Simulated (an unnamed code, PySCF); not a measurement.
Molecule: trifluoromethane, CHF$_{3}$, charge 0, multiplicity 1. SMILES: FC(F)F
Coordinates optimised at B3LYP-D3(BJ)/def2-TZVP (unnamed code):
```
C
F 1 1.3402
F 1 1.3402 2 108.50
F 1 1.3402 2 108.50 3 117.69
H 1 1.0903 2 110.43 4 121.16
```

Wanted: vertical triplet-singlet gap, E(triplet) - E(singlet), in eV. Terms: non-relativistic; frozen cores in correlated levels; six Cartesian d functions in 6-31G* and its kin unless marked 5d; no spin-orbit coupling; dispersion terms only where a functional's name holds one; UHF or UKS for open shells; each state is the SCF solution reached for its charge and spin. CBS(X,Y): correlation extrapolated as X^-3; Hartree-Fock from the larger set. The bracket is a focal-point correction in the basis named. Ab initio and DFT rows: single points at B3LYP-D3(BJ) geometries (unnamed code). Levels can end on unlike triplets.

```json
[
 {"species": "charge 0, triplet", "coefficient": "+1", "E at M06-2X/6-31G* (5d) (PySCF), Eh": "-337.65915", "E at PBE/def2-TZVPD (unnamed code), Eh": "-337.71047"},
 {"species": "charge 0, singlet", "coefficient": "-1", "E at M06-2X/6-31G* (5d) (PySCF), Eh": "-338.10963", "E at PBE/def2-TZVPD (unnamed code), Eh": "-338.06898"}
]
```

Coupled cluster (unnamed code) is a level with limits of its own, used here on species with T1 under 0.025 (0.045 for open shells) and stable references: RI-MP2/CBS(aug-cc-pVTZ,aug-cc-pVQZ)+[CCSD(T)-MP2]/aug-cc-pVTZ. Value to compare with, RI-MP2/CBS(aug-cc-pVTZ,aug-cc-pVQZ)+[CCSD(T)-MP2]/aug-cc-pVTZ (unnamed code): 12.48 eV. 1 Eh = 27.2114 eV.

Compute it at each level from the table, and compare with RI-MP2/CBS(aug-cc-pVTZ,aug-cc-pVQZ)+[CCSD(T)-MP2]/aug-cc-pVTZ (unnamed code).


- M06-2X/6-31G* (5d): the sum of coefficient times E is 0.45048 Eh, or 12.258 eV. Result: 12.26 eV. Its difference against RI-MP2/CBS(aug-cc-pVTZ,aug-cc-pVQZ)+[CCSD(T)-MP2]/aug-cc-pVTZ (unnamed code) is -0.22 eV.
- PBE/def2-TZVPD: the sum of coefficient times E is 0.35851 Eh, or 9.756 eV. Result: 9.76 eV. Its difference against RI-MP2/CBS(aug-cc-pVTZ,aug-cc-pVQZ)+[CCSD(T)-MP2]/aug-cc-pVTZ (unnamed code) is -2.72 eV.
